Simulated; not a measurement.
Input (RI-MP2/aug-cc-pVTZ): A basis named .json is the Basis Set Exchange file of that set.

Input:
```yaml
crystal:
  periodic: [false, false, false]
  atoms:
    - {symbol: C, position_ang: [0.00109578, 0.88292603, -0.03266360]}
    - {symbol: C, position_ang: [0.76578700, -0.36066336, 0.05127381]}
    - {symbol: C, position_ang: [-0.76663254, -0.35872664, 0.05221618]}
    - {symbol: H, position_ang: [0.00167460, 1.68930054, -0.74864081]}
    - {symbol: H, position_ang: [1.29435639, -0.71852672, -0.82707129]}
    - {symbol: H, position_ang: [1.25040395, -0.61994978, 0.98734664]}
    - {symbol: H, position_ang: [-1.25075168, -0.61678875, 0.98888473]}
    - {symbol: H, position_ang: [-1.29718468, -0.71525146, -0.82547761]}
basis:
  gaussian:
    orbitals: aug-cc-pVTZ
    fitting: {mean_field: def2-universal-jkfit, correlation: aug-cc-pVTZ-RIFIT.json}
magnetization: {spin_polarized: true, initial_magnetization: 1}
correlation: {method: mp2, electrons: outside_noble_gas}
```

End of the output:

```
integrals: 0.24 GiB planned
315 factors; integrals over basis functions are off by at most 9.4e-1 eV
mean field: 0.61 GiB planned
mean field evaluation 1: about -3165.7695 eV, gradient 2.3e1 eV
mean field evaluation 2: about -3168.3279 eV, gradient 1.0e1 eV
mean field evaluation 4: about -3168.9567 eV, gradient 6.9e-1 eV
mean field evaluation 8: about -3168.9676 eV, gradient 1.6e-6 eV
mean field -3168.96755932 eV, -116.4574098015 hartree, gradient 1.6e-6 eV, S^2 0.761559; 0 other end points of the search recorded, 0 dependent functions left out
3 core orbitals not correlated
548 factors; their error is unknown
reference -3168.96755932 eV, -116.4574098015 hartree; 9, 8 occupied and 241, 242 virtual orbitals, 548 factors
second order -13.16742634 eV of doubles, -0.00000000 eV of singles
Total energy: -3182.13498566 eV, -116.9413037944 hartree
```
